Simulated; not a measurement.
Two isomers of C2H4S2: A = `CC1SS1`, B = `C1CSS1`.

Program: an electronic-structure code. Geometries: PBE0-D4/def2-TZVP. ΔE: electronic, gas phase. CBS: MP2 limit from def2 TZ/QZ plus the TZ coupled-cluster correction, frozen cores. Functionals use def2-TZVPP. B3LYP here is the variant with VWN-RPA as its local correlation; programs differ in this.

Q: Which isomer does CCSD(T)/CBS put lower? Give the gap. (An estimate is asked.)

A: Computed: A, by 5.3 kcal/mol.

Q: Give E(B) − E(A) in kcal/mol with B3LYP, PBE0-D4, CCSD/def2-TZVPP, CCSD(T)/def2-SVP, HF/def2-TZVPP, r2SCAN-D4, B2PLYP. (Best estimate.)

A: Computed: B3LYP 5.6, PBE0-D4 5.1, CCSD/def2-TZVPP 4.7, CCSD(T)/def2-SVP 6.3, HF/def2-TZVPP 3.5, r2SCAN-D4 6.7, B2PLYP 6.2. None reverses the order clearly.

Q: Does the order hold for the free energy at 298.15 K (harmonic terms from PBE0-D4)? (Best estimate.)

A: Computed: Yes: G(B) − G(A) = +6.5 kcal/mol.

Largest T1 diagnostic: 0.011.

In def2-TZVPP, CCSD(T) changes the Hartree–Fock value by +1.8 kcal/mol (the triples alone add +0.6 kcal/mol) and MP2 changes it by +4.2 kcal/mol. At CCSD(T), def2-SVP lies +1.0 kcal/mol from the extrapolated value and def2-TZVPP −0.0 kcal/mol.

Wall times of runs on species here (8 atoms): CCSD(T)/def2-SVP single point (2 runs), 1.9 to 2.4 s each; PBE0-D4/def2-TZVP vibrational analysis (2 runs), 96 s to 2.1 min each. They ran on 2 threads of Arm Neoverse V1 or Arm Neoverse V2. The hosts were shared with other jobs. The program was a development build.
